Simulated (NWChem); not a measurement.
# Atomisation of pyridine (C₅H₅N)

```
C
C 1 1.3928
H 2 1.0924 1 121.28
C 1 1.3928 2 118.51 3 180.00
H 4 1.0924 1 121.28 2 180.00
H 1 1.0932 2 120.74 3 0.00
C 2 1.3954 3 120.37 1 180.00
N 7 1.3305 2 123.54 3 180.00
C 8 1.3305 7 117.71 2 0.00
H 7 1.0967 8 116.40 9 180.00
H 9 1.0967 8 116.40 7 180.00
```
Charge 0, spin multiplicity 1.

Program: NWChem. All single points use one geometry, from PBE0/def2-SVP, a minimum by its harmonic frequencies.

Basis set: def2-SVP. The atomisation energy is electronic alone: no zero-point, thermal, spin-orbit or counterpoise terms. No value is extrapolated to the basis-set limit. Free atoms are single determinants with multiplicities C 3, N 4, H 2. Correlated methods freeze the same cores in atoms and molecule, 6 orbitals in all.

No SCF solution was tested for a lower state. Open-shell Hartree-Fock references start from PBE0 orbitals.

Order these methods by the atomisation energy they give, lowest first: CAM-B3LYP, BLYP, MP2, LDA (SVWN5), PBE0, HF.

HF (911.0 kcal/mol), MP2 (1215.6 kcal/mol), BLYP (1250.0 kcal/mol), CAM-B3LYP (1255.2 kcal/mol), PBE0 (1272.0 kcal/mol), LDA (SVWN5) (1457.9 kcal/mol)
